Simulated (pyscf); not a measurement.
# Atom transfer: F–SiH(SiH₃)–SiH₃ + SiH₃• → H₃Si–SiH•–SiH₃ + F–SiH₃

Gas phase, doublet surface, charge 0. Bonds broken: Si1–F15. Bonds formed: Si3–F15. Optimised with ωB97X-D3(BJ)/def2-SVP in PySCF.

Transition state (Å):

```xyz
15

Si     0.5090     0.0066     0.9889
Si    -0.6685     2.0114     0.9452
Si    -1.2023    -1.3466    -0.4337
Si     2.1064    -0.0675    -0.7038
H      1.1532    -0.2203     2.3125
H      0.0365     3.0814     1.7136
H     -2.0269     1.8160     1.5334
H     -0.8110     2.4368    -0.4771
H     -1.3785    -0.2257    -1.4239
H     -2.5815    -1.7843    -0.0929
H     -0.4090    -2.4191    -1.0871
H      1.4551     0.3564    -1.9771
H      3.2615     0.8382    -0.4171
H      2.6190    -1.4606    -0.8549
F     -0.6218    -1.5651     1.3263
```

One imaginary mode, 266i cm⁻¹; descent along it reached the two sides named, in the forms told below.

| bond | change | reactant side (Å) | saddle | product side |
|---|---|---|---|---|
| Si1–F15 | breaks | 1.652 | 1.965 | 3.3 |
| Si3–F15 | forms | 2.9 | 1.866 | 1.635 |

Electronic energies relative to the separated reactants (kcal/mol):

```json
[
 {"level": "ωB97X-D3(BJ)/def2-TZVP", "barrier": "8.6", "reaction energy": "-10.8", "reverse barrier": "19.4"},
 {"level": "PBE/def2-TZVP", "barrier": "8.9", "reaction energy": "-9.1", "reverse barrier": "18.0"},
 {"level": "r²SCAN/def2-TZVP", "barrier": "10.5", "reaction energy": "-9.7", "reverse barrier": "20.2"},
 {"level": "B3LYP-D3(BJ)/def2-TZVP", "barrier": "12.5", "reaction energy": "-9.5", "reverse barrier": "22.0"},
 {"level": "PBE0-D3(BJ)/def2-TZVP", "barrier": "9.3", "reaction energy": "-9.6", "reverse barrier": "18.9"},
 {"level": "M06-2X/def2-TZVP", "barrier": "15.9", "reaction energy": "-9.9", "reverse barrier": "25.9"},
 {"level": "ωB97M-D3(BJ)/def2-TZVP", "barrier": "12.0", "reaction energy": "-10.1", "reverse barrier": "22.1"},
 {"level": "HF/def2-TZVP", "barrier": "37.8", "reaction energy": "-9.6", "reverse barrier": "47.4"}
]
```

With ωB97M-D3(BJ)/def2-TZVP energies and thermal terms (ideal gas, 1 atm, RRHO with modes under 100 cm⁻¹ raised to 100, one conformer, R ln 2 for chiral ones without a mode under 150 cm⁻¹), in kcal/mol:

```tsv
T (K)	ΔH‡	ΔG‡	ΔH	ΔG
298	13.3	24.5	-9.1	-9.2
600	13.5	35.8	-9.4	-9.2
900	14.0	46.8	-9.6	-9.1
1200	14.6	57.6	-9.7	-8.9
```

On the reactant side the descent ends in a complex, 4.9 kcal/mol under the separated species and 13.5 kcal/mol under the saddle at ωB97X-D3(BJ)/def2-TZVP. At the saddle there is also a short Si–Si contact that neither side keeps. This is the saddle that the search found; another between the same sides may lie lower. The angle at the transferred F is 86°: a side-on saddle, likely not the lowest.
